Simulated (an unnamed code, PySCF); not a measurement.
Molecule: C4H9, net charge 0, doublet state. It need not be the lowest isomer of its formula. 
Coordinates optimised at B3LYP-D3(BJ)/def2-TZVP (unnamed code):
```
C
H 1 1.1043
C 1 1.4876 2 107.93
H 3 1.0821 1 120.81 2 85.83
H 3 1.0821 4 117.87 1 171.90
C 1 1.5330 2 106.86 3 -120.34
H 6 1.0917 1 111.17 2 62.03
H 6 1.0918 7 108.03 1 121.95
H 6 1.0925 7 107.94 8 116.65
C 1 1.5330 2 106.86 3 120.34
H 10 1.0917 1 111.17 2 -62.03
H 10 1.0918 11 108.03 1 -121.95
H 10 1.0925 11 107.94 12 -116.65
```
Charge 0, spin multiplicity 2.

Total electronic energies in hartree. Cores are frozen in the correlated levels unless marked. Open shells are spin-unrestricted. Spin-orbit coupling is left out. Non-relativistic. 

```
level                               program  energy (Eh)
---------------------------  --------------  -----------
HF/cc-pVDZ                          unnamed   -156.67888
HF/def2-TZVPD                         PySCF   -156.72502
PBE-D4/def2-TZVPD           unnamed + dftd4            …
revPBE-D3(BJ)/def2-TZVPD    unnamed + dftd3   -157.81061
r2SCAN-D4/def2-TZVPD        unnamed + dftd4   -157.74065
PBE0-D3(BJ)/def2-TZVP       unnamed + dftd3   -157.64664
PBE0-D4/def2-TZVP           unnamed + dftd4   -157.64584
BHLYP-D4/def2-TZVPD         unnamed + dftd4   -157.74590
BHLYP/def2-TZVPD                    unnamed   -157.73759
TPSSh-D4/def2-TZVPD           PySCF + dftd4   -157.86745
r2SCAN0-D4/def2-TZVPD       unnamed + dftd4   -157.73141
r2SCAN0/def2-TZVPD                  unnamed   -157.72916
CAM-B3LYP-D3(BJ)/def2-TZVPD  unnamed + dftd3   -157.74903
CAM-B3LYP-D4/def2-TZVPD     unnamed + dftd4   -157.74925
LC-wPBE-D3(BJ)/def2-TZVPD   unnamed + dftd3   -157.75280
B2PLYP-D3(BJ)/def2-TZVPD    unnamed + dftd3            …
SCS-MP2/STO-3G                      unnamed   -155.03271
SCS-MP2/6-31G*                      unnamed   -157.16734
SCS-MP2/aug-cc-pVDZ                 unnamed            …
CCSD/STO-3G                         unnamed   -155.07896
CCSD/aug-cc-pVDZ                    unnamed   -157.32344
CCSD(T)/6-31G                       unnamed   -157.01442
```

Task: Complete the blanks.

Result: 
- PBE-D4/def2-TZVPD, energy (Eh): -157.61327
- B2PLYP-D3(BJ)/def2-TZVPD, energy (Eh): -157.68094
- SCS-MP2/aug-cc-pVDZ, energy (Eh): -157.26446
